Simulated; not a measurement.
```xyz
7

N    -1.804    1.257   -1.189
C    -1.279    0.480   -0.518
O    -0.736   -0.416    0.233
C     0.682   -0.384    0.306
F     1.071    0.638    1.095
H     0.962   -1.330    0.765
H     1.103   -0.246   -0.692
```

Total charge 0; spin multiplicity 1.

Task: List the B3LYP/def2-TZVPP orbital energies in eV. (Best estimate.)

Result: The calculation gave: Occupied: -672.78, -523.83, -389.84, -281.83, -279.63, -34.58, -31.61, -25.12, -21.27, -17.46, -15.83, -15.78, -13.63, -12.79, -12.16, -10.90, -10.42, -9.41, -8.86. Lowest empty: 0.21, 0.44, 1.24, 1.65, 1.80, 2.10, 3.47, 4.77.

B3LYP here is the variant with VWN-RPA as its local correlation; programs differ in this.
